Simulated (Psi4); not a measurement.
# HS (SMILES [SH]): UMP2/aug-cc-pVDZ (density fitting, density fitting for correlation, sweep point 4)

What is the vertical doublet–quartet gap of HS at UMP2/aug-cc-pVDZ (density fitting, density fitting for correlation, sweep point 4)? The job is set up through a Python script.

The calculation is run with Psi4 1.11.

4 further runs of the same task are left out: 4 set aside as unsound or not needed.

**1. The system as given**

HS has 2 atoms, charge 0, and is taken as a doublet. SMILES: `[SH]`. Geometry: relaxed at PBE0-D4/def2-TZVP.

Bond lengths: S1–H2 1.346 Å.

**2. A single-point energy at UMP2/aug-cc-pVDZ (density fitting, density fitting for correlation, sweep point 4)**

hs.py reads:

```python
import psi4

psi4.set_memory('1600 MB')
psi4.set_num_threads(1)
psi4.core.set_output_file('hs.out', False)

geom = psi4.geometry("""
0 2
S      1.08576104    -0.35490946     0.55833848
H     -1.08576104     0.35490946    -0.55833848
units au
symmetry c1
""")

psi4.set_options({
    'basis': 'aug-cc-pVDZ',
    'reference': 'uhf',
    'puream': True,
    'scf_type': 'df',
    'num_frozen_docc': 5,
    'd_convergence': 1e-05,
    'e_convergence': 1e-05,
    'maxiter': 100,
})

e_tot = psi4.energy('mp2')
print(f'mp2 energy: {e_tot:.10f} Eh')
```

The run is started by

```
python hs.py
```

hs.out:

```text
[...]
  Running in c1 symmetry.
[...]
  Nuclear repulsion =    6.292039457369341
[...]
  Multiplicity = 2
[...]
  Nalpha       = 9
  Nbeta        = 8
[...]
    Number of basis functions: 36
[...]
   @DF-UHF iter   1:  -398.07554671805627   -4.36744e-01   3.62792e-03 DIIS/ADIIS
[...]
   @DF-UHF iter   6:  -398.09213511484074   -1.25334e-06   6.99192e-06 DIIS
[...]
   @S^2 Observed:                7.609252295E-01
[...]
    Orbital Energies [Eh]
    ---------------------
    Alpha Occupied:
       1A    -91.995190     2A     -8.995824     3A     -6.691617
       4A     -6.673731     5A     -6.670693     6A     -0.990587
       7A     -0.552012     8A     -0.470000     9A     -0.402905
    Alpha Virtual:
      10A      0.037342    11A      0.109169    12A      0.112486
      13A      0.123635    14A      0.177930    15A      0.188648
      16A      0.292938    17A      0.312108    18A      0.357125
      19A      0.357423    20A      0.446715    21A      0.516200
      22A      0.534886    23A      0.553788    24A      0.791506
      25A      0.819970    26A      0.833274    27A      0.862388
[...]
  @DF-UHF Final Energy:  -398.09213511484074
   => Energetics <=
    Nuclear Repulsion Energy =              6.2920394573693414
    One-Electron Energy =                -562.5608829091297594
    Two-Electron Energy =                 158.1767083369196598
    Total Energy =                       -398.0921351148407439
  UHF NO Occupations:
  HONO-2 :    7  A 1.9997154
  HONO-1 :    8  A 1.9950372
[...]
 Multipole Moments:
 ------------------------------------------------------------------------------------
     Multipole            Electronic (a.u.)      Nuclear  (a.u.)        Total (a.u.)
 ------------------------------------------------------------------------------------
 L = 1.  Multiply by 2.5417464519 to convert [e a0] to [Debye]
 Dipole X            :         -0.0000000            0.0000000           -0.0000000
 Dipole Y            :         -0.0000000           -0.0000000           -0.0000000
 Dipole Z            :          0.8683279           -1.2218637           -0.3535358
 Magnitude           :                                                    0.3535358
[...]
```

Standard output:

```text
mp2 energy: -398.2123257666 Eh
```

Run time: 6 s. Hardware: 1 thread of Intel Xeon at 2.70GHz, shared host; peak memory 0.24 GiB.

**3. The quartet**

job.py reads:

```python
import psi4

psi4.set_memory(1600000000)
psi4.set_num_threads(1)
psi4.set_output_file('hs.out', False)

molecule = psi4.geometry("""
0 4
S      1.08576104    -0.35490946     0.55833848
H     -1.08576104     0.35490946    -0.55833848
units au
symmetry c1
""")

options = {'basis': 'aug-cc-pVDZ', 'reference': 'uhf', 'puream': True, 'scf_type': 'df', 'num_frozen_docc': 5, 'd_convergence': 1e-05, 'e_convergence': 1e-05, 'maxiter': 100}
psi4.set_options(options)

e_tot, wfn = psi4.energy("mp2", molecule=molecule, return_wfn=True)
print('E =', round(e_tot, 9))
```

The run is started by

```
python job.py
```

hs.out:

```text
[...]
  Running in c1 symmetry.
[...]
  Nuclear repulsion =    6.292039457369341
[...]
  Multiplicity = 4
[...]
  Nalpha       = 10
  Nbeta        = 7
[...]
    Number of basis functions: 36
[...]
   @DF-UHF iter   1:  -397.86683800032273   -2.28035e-01   5.02169e-03 ADIIS/DIIS
[...]
   @DF-UHF iter   8:  -397.90819329763434   -6.33752e-06   6.55245e-06 DIIS
[...]
   @S^2 Observed:                3.760995422E+00
[...]
    Orbital Energies [Eh]
    ---------------------
    Alpha Occupied:
       1A    -92.121847     2A     -9.123528     3A     -6.813794
       4A     -6.813794     5A     -6.796030     6A     -1.135741
       7A     -0.654746     8A     -0.581508     9A     -0.581508
      10A     -0.163893
    Alpha Virtual:
      11A      0.076810    12A      0.082622    13A      0.083718
      14A      0.083718    15A      0.147560    16A      0.254510
      17A      0.254510    18A      0.270849    19A      0.270849
      20A      0.395606    21A      0.480018    22A      0.480018
      23A      0.524661    24A      0.712779    25A      0.712779
[...]
  @DF-UHF Final Energy:  -397.90819329763434
   => Energetics <=
    Nuclear Repulsion Energy =              6.2920394573693414
    One-Electron Energy =                -560.6173735407585355
    Two-Electron Energy =                 156.4171407857548388
    Total Energy =                       -397.9081932976343410
  UHF NO Occupations:
  HONO-2 :    8  A 1.0000000
  HONO-1 :    9  A 1.0000000
[...]
 Multipole Moments:
 ------------------------------------------------------------------------------------
     Multipole            Electronic (a.u.)      Nuclear  (a.u.)        Total (a.u.)
 ------------------------------------------------------------------------------------
 L = 1.  Multiply by 2.5417464519 to convert [e a0] to [Debye]
 Dipole X            :         -0.0000000            0.0000000           -0.0000000
 Dipole Y            :          0.0000000           -0.0000000            0.0000000
 Dipole Z            :          2.1169848           -1.2218637            0.8951211
 Magnitude           :                                                    0.8951211
[...]
```

The script printed:

```text
E = -398.012590644
```

It took 3.6 s on 1 thread of Intel Xeon at 2.70GHz, shared host; peak memory 0.24 GiB.

**4. Summary of results**

Level: UMP2/aug-cc-pVDZ (density fitting, density fitting for correlation, sweep point 4), 5 core orbitals frozen.

| quantity | value |
| --- | --- |
| doublet: total energy | -398.21233 Eh |
| doublet: HOMO energy (Hartree–Fock orbitals) (highest over α and β) | -10.30 eV |
| doublet: LUMO energy (Hartree–Fock orbitals) (lowest over α and β) | -0.17 eV |
| doublet: correlation energy (5 core orbitals frozen) | -120.2 mEh |
| doublet: ⟨S²⟩ of the reference determinant | 0.761 |
| quartet: total energy | -398.01259 Eh |
| quartet: HOMO energy (Hartree–Fock orbitals) (highest over α and β) | -4.46 eV |
| quartet: LUMO energy (Hartree–Fock orbitals) (lowest over α and β) | -1.68 eV |
| quartet: correlation energy (5 core orbitals frozen) | -104.4 mEh |
| quartet: ⟨S²⟩ of the reference determinant | 3.761 |
| vertical energy of the quartet above the doublet | 5.435 eV |

At this shape the quartet lies 5.44 eV (524 kJ/mol) above the doublet.
